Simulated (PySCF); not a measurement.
**FCI/STO-3G run of CO2 (carbon dioxide)**

Aim: the energy change on altering one bond length of CO2 (carbon dioxide) at FCI/STO-3G, from 2 runs. 

Program for the calculation: PySCF 2.14.0.

7 further runs of the same task are left out: 7 set aside as unsound or not needed.

## (1) The system as given

CO2 has 3 atoms, charge 0, and is taken as a singlet. SMILES: `O=C=O`. Geometry: relaxed at PBE0-D4/def2-TZVP.

Bond lengths: O1–C2 1.157 Å, C2–O3 1.157 Å. Angles: O1–C2–O3 180.0°.

## (2) A single-point energy at FCI/STO-3G

Input file calc.py:

```python
from pyscf import gto, scf, mcscf
from pyscf import fci

mol = gto.M(
    atom=[
    ('O', (0.371620, -1.091900, 0.088230)),
    ('C', (0.000120, 0.000050, 0.000070)),
    ('O', (-0.371750, 1.091850, -0.088290)),
],
    verbose=3,
    max_memory=1860,
    basis='sto-3g',
    spin=0,
)

mf = scf.RHF(mol)
mf.conv_tol = 1e-10
mf.kernel()
if not mf.converged:
    mf = mf.newton().run(mf.mo_coeff, mf.mo_occ)

cas = mcscf.CASCI(mf, mf.mo_coeff.shape[-1] - 3, (mol.nelec[0] - 3, mol.nelec[1] - 3))  # full CI above the frozen core
cas.fcisolver = fci.direct_spin0.FCI(mol)  # even spin states alone
cas.kernel()
print('<S^2> = %.4f' % cas.fcisolver.spin_square(cas.ci, cas.ncas, cas.nelecas)[0])
e_tot = cas.e_tot
print('E = %.10f Eh' % e_tot)
```

Run with:

```console
$ OMP_NUM_THREADS=1 python calc.py
```

Standard output:

```text
converged SCF energy = -185.063760120276
CASCI E = -185.273567497280  E(CI) = -66.5767913605499  S^2 = 0.0000000
<S^2> = 0.0000
E = -185.2735674973 Eh
```

Wall time 3.6 s (1 thread of Arm Neoverse V2, shared host); peak memory 0.17 GiB.

## (3) The distorted shape at the same level

Input file run.py:

```python
from pyscf import gto, scf, mcscf
from pyscf import fci

mol = gto.M(
    atom=[
    ('O', (1.040998, -3.057176, 0.247281)),
    ('C', (0.669498, -1.965226, 0.159121)),
    ('O', (-0.371750, 1.091850, -0.088290)),
],
    max_memory=1860,
    spin=0,
    basis='sto-3g',
    verbose=3,
)

hf = scf.RHF(mol)
hf.conv_tol = 1e-10
hf.kernel()
if not hf.converged:
    hf = hf.newton().run(hf.mo_coeff, hf.mo_occ)

cas = mcscf.CASCI(hf, hf.mo_coeff.shape[-1] - 3, (mol.nelec[0] - 3, mol.nelec[1] - 3))  # full CI above the frozen core
cas.fcisolver = fci.direct_spin0.FCI(mol)  # even spin states alone
cas.kernel()
print('<S^2> = %.4f' % cas.fcisolver.spin_square(cas.ci, cas.ncas, cas.nelecas)[0])
e_final = cas.e_tot
print('Final energy', e_final)
```

Run with:

```console
$ OMP_NUM_THREADS=1 python run.py
```

Standard output:

```text
converged SCF energy = -184.885997333059
CASCI E = -185.078158030965  E(CI) = -55.4228368776694  S^2 = 0.0000000
<S^2> = 0.0000
Final energy -185.07815803096548
```

Wall time 3.6 s (1 thread of Arm Neoverse V2, shared host); peak memory 0.17 GiB.

## (4) Outcome

At FCI/STO-3G, 3 core orbitals frozen:

| quantity | value |
| --- | --- |
| first shape: total energy | -185.27357 Eh |
| first shape: dipole moment (Hartree–Fock density) | 0.00 D |
| first shape: HOMO energy (Hartree–Fock orbitals) | -10.74 eV |
| first shape: LUMO energy (Hartree–Fock orbitals) | 9.04 eV |
| first shape: HOMO–LUMO gap (Hartree–Fock orbitals) | 19.78 eV |
| first shape: correlation energy (3 core orbitals frozen) | -209.8 mEh |
| distorted shape: total energy | -185.07816 Eh |
| distorted shape: dipole moment (Hartree–Fock density) | 0.08 D |
| distorted shape: HOMO energy (Hartree–Fock orbitals) | -10.81 eV |
| distorted shape: LUMO energy (Hartree–Fock orbitals) | 6.60 eV |
| distorted shape: HOMO–LUMO gap (Hartree–Fock orbitals) | 17.42 eV |
| distorted shape: correlation energy (3 core orbitals frozen) | -192.2 mEh |
| energy change with the C2–O3 bond stretched from 1.157 to 3.239 Å | 5.317 eV |

**Reading.** With the C2–O3 bond stretched from 1.157 to 3.239 Å the energy rises by 5.32 eV (513 kJ/mol). The first shape isn't relaxed at this level, so the change isn't measured from a minimum. The minimal basis adds a large error of its own. Mulliken charges (first shape) of the mean-field density run from -0.23 on O1 to +0.47 on C2. Mulliken charges (distorted shape) of the mean-field density run from -0.20 on O1 to +0.20 on C2; they depend strongly on the basis.
